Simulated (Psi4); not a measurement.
# UM06-2X/aug-cc-pVDZ (density fitting with cc-pvtz-jkfit, sweep point 4) run of PH (SMILES [PH])

Aim: the vertical ionisation energy of PH at UM06-2X/aug-cc-pVDZ (density fitting with cc-pvtz-jkfit, sweep point 4), from 2 runs. Input form: a Python script.

The results are computed with Psi4 1.11.

2 further runs of the same task are left out: 2 set aside as unsound or not needed.

## (1) Starting point

PH: 2 atoms, total charge 0, spin state triplet. SMILES: `[PH]`. Geometry: relaxed at GFN2-xTB.

Bond lengths: P1–H2 1.399 Å.

## (2) The energy at UM06-2X/aug-cc-pVDZ (density fitting with cc-pvtz-jkfit, sweep point 4)

File calc.py:

```python
import psi4

psi4.set_memory('1600 MB')
psi4.set_num_threads(1)
psi4.set_output_file('output.dat', False)

m = psi4.geometry("""
0 3
P      0.000000     0.000000     0.000000
H      0.000000     0.000000     1.399070
symmetry c1
""")

options = {'reference': 'uks', 'puream': True, 'scf_type': 'df', 'dft_radial_points': 99, 'dft_spherical_points': 590, 'df_basis_scf': 'cc-pvtz-jkfit', 'maxiter': 150}
psi4.set_options(options)

e_tot, wfn = psi4.energy('m06-2x/aug-cc-pVDZ', return_wfn=True)
print(f'm06-2x/aug-cc-pVDZ energy: {e_tot:.10f} Eh')
```

Command:

```sh
$ python calc.py
```

output.dat:

```text
[...]
  Running in c1 symmetry.
[...]
  Nuclear repulsion =    5.673524669995068
[...]
  Multiplicity = 3
[...]
  Nalpha       = 9
  Nbeta        = 7
[...]
    Number of basis functions: 36
[...]
   @DF-UKS iter   1:  -341.84177941630475   -4.15104e-01   3.05366e-03 ADIIS/DIIS
[...]
   @DF-UKS iter   7:  -341.85091003502265   -2.28553e-08   7.02897e-07 DIIS
[...]
   @S^2 Observed:                2.006345737E+00
[...]
    Orbital Energies [Eh]
    ---------------------
    Alpha Occupied:
       1A    -78.081468     2A     -6.880575     3A     -4.999771
       4A     -4.999771     5A     -4.990354     6A     -0.702599
       7A     -0.405082     8A     -0.302057     9A     -0.302057
    Alpha Virtual:
      10A      0.004383    11A      0.055146    12A      0.066731
      13A      0.066731    14A      0.101699    15A      0.129916
      16A      0.191778    17A      0.191778    18A      0.202601
      19A      0.202601    20A      0.325598    21A      0.416598
      22A      0.416598    23A      0.447015    24A      0.553615
      25A      0.553615    26A      0.591540    27A      0.627955
[...]
  @DF-UKS Final Energy:  -341.85091003502265
   => Energetics <=
    Nuclear Repulsion Energy =              5.6735246699950679
    One-Electron Energy =                -483.4626521641866930
    Two-Electron Energy =                 147.0720213717539764
    DFT Exchange-Correlation Energy =     -11.1338039125849821
    Empirical Dispersion Energy =           0.0000000000000000
    VV10 Nonlocal Energy =                  0.0000000000000000
    Total Energy =                       -341.8509100350226504
[...]
 Multipole Moments:
 ------------------------------------------------------------------------------------
     Multipole            Electronic (a.u.)      Nuclear  (a.u.)        Total (a.u.)
 ------------------------------------------------------------------------------------
 L = 1.  Multiply by 2.5417464519 to convert [e a0] to [Debye]
 Dipole X            :         -0.0000000            0.0000000           -0.0000000
 Dipole Y            :         -0.0000000            0.0000000           -0.0000000
 Dipole Z            :         -1.1101059            1.3108184            0.2007125
 Magnitude           :                                                    0.2007125
[...]
```

The script printed:

```text
m06-2x/aug-cc-pVDZ energy: -341.8509100350 Eh
```

Run time: 9 s. Hardware: 1 thread of AMD EPYC 7R43 (Zen 3), shared host; peak memory 0.53 GiB.

## (3) The doublet cation, same level

File hp.py:

```python
import psi4

psi4.set_memory(1600000000)
psi4.set_num_threads(1)
psi4.set_output_file('run.log', False)

geom = psi4.geometry("""
1 2
P      0.000000     0.000000     0.000000
H      0.000000     0.000000     1.399070
symmetry c1
""")

options = {'basis': 'aug-cc-pVDZ', 'reference': 'uks', 'puream': True, 'scf_type': 'df', 'dft_radial_points': 99, 'dft_spherical_points': 590, 'df_basis_scf': 'cc-pvtz-jkfit', 'maxiter': 150}
psi4.set_options(options)

result = psi4.energy("M06-2X")
print('E =', round(result, 9))
for k, v in sorted(psi4.core.scalar_variables().items()):
    print(f'{k:45s} {v:18.10f}')
```

Command:

```sh
$ python hp.py
```

run.log:

```text
[...]
  Running in c1 symmetry.
[...]
  Nuclear repulsion =    5.673524669995068
[...]
  Multiplicity = 2
[...]
  Nalpha       = 8
  Nbeta        = 7
[...]
    Number of basis functions: 36
[...]
   @DF-UKS iter   1:  -341.46548227395004   -3.88070e-02   3.21182e-03 DIIS/ADIIS
[...]
   @DF-UKS iter   7:  -341.47943866600326   -1.89245e-08   7.53391e-07 DIIS
[...]
   @S^2 Observed:                7.531473173E-01
[...]
    Orbital Energies [Eh]
    ---------------------
    Alpha Occupied:
       1A    -78.478493     2A     -7.270302     3A     -5.387964
       4A     -5.385712     5A     -5.376209     6A     -1.020912
       7A     -0.715072     8A     -0.615506
    Alpha Virtual:
       9A     -0.438009    10A     -0.187369    11A     -0.142533
      12A     -0.105613    13A     -0.104820    14A     -0.100144
      15A     -0.058501    16A     -0.055456    17A     -0.044038
      18A     -0.042745    19A     -0.030865    20A      0.108843
      21A      0.184402    22A      0.195435    23A      0.227871
      24A      0.298624    25A      0.306394    26A      0.326131
[...]
  @DF-UKS Final Energy:  -341.47943866600326
   => Energetics <=
    Nuclear Repulsion Energy =              5.6735246699950679
    One-Electron Energy =                -477.6088921696091347
    Two-Electron Energy =                 141.4462519486492056
    DFT Exchange-Correlation Energy =     -10.9903231150384073
    Empirical Dispersion Energy =           0.0000000000000000
    VV10 Nonlocal Energy =                  0.0000000000000000
    Total Energy =                       -341.4794386660032615
[...]
 Multipole Moments:
 ------------------------------------------------------------------------------------
     Multipole            Electronic (a.u.)      Nuclear  (a.u.)        Total (a.u.)
 ------------------------------------------------------------------------------------
 L = 1.  Multiply by 2.5417464519 to convert [e a0] to [Debye]
 Dipole X            :         -0.0000000            0.0000000           -0.0000000
 Dipole Y            :         -0.0000000            0.0000000           -0.0000000
 Dipole Z            :         -0.9452691            1.3108184            0.3655493
 Magnitude           :                                                    0.3655493
[...]
```

On the terminal:

```text
E = -341.479438666
CURRENT ENERGY                                   -341.4794386660
CURRENT REFERENCE ENERGY                         -341.4794386660
DD SOLVATION ENERGY                                 0.0000000000
DFT FUNCTIONAL TOTAL ENERGY                      -341.4794386660
DFT TOTAL ENERGY                                 -341.4794386660
DFT VV10 ENERGY                                     0.0000000000
DFT XC ENERGY                                     -10.9903231150
GRID ELECTRONS ALPHA                                8.0000000032
GRID ELECTRONS BETA                                 7.0000000024
GRID ELECTRONS TOTAL                               15.0000000057
NUCLEAR REPULSION ENERGY                            5.6735246700
ONE-ELECTRON ENERGY                              -477.6088921696
PCM POLARIZATION ENERGY                             0.0000000000
PE ENERGY                                           0.0000000000
SCF ITERATION ENERGY                             -341.4794386660
SCF ITERATIONS                                      7.0000000000
SCF TOTAL ENERGY                                 -341.4794386660
TWO-ELECTRON ENERGY                               141.4462519486
XC GRID RADIAL POINTS                              99.0000000000
XC GRID SPHERICAL POINTS                          590.0000000000
XC GRID TOTAL POINTS                           114145.0000000000
```

Run time: 9 s. Hardware: 1 thread of AMD EPYC 7R43 (Zen 3), shared host; peak memory 0.52 GiB.

## (4) Results

Level: UM06-2X/aug-cc-pVDZ (density fitting with cc-pvtz-jkfit, sweep point 4).

| quantity | value |
| --- | --- |
| triplet PH: total energy | -341.85091 Eh |
| triplet PH: dipole moment | 0.51 D |
| triplet PH: HOMO energy (highest over α and β) | -8.22 eV |
| triplet PH: LUMO energy (lowest over α and β) | -2.53 eV |
| triplet PH: ⟨S²⟩ | 2.006 |
| doublet cation: total energy | -341.47944 Eh |
| doublet cation: HOMO energy (highest over α and β) | -16.75 eV |
| doublet cation: LUMO energy (lowest over α and β) | -11.92 eV |
| doublet cation: ⟨S²⟩ | 0.753 |
| vertical ionisation energy (to the doublet cation) | 10.108 eV |

What this shows: The vertical ionisation energy comes to 10.11 eV (975 kJ/mol).
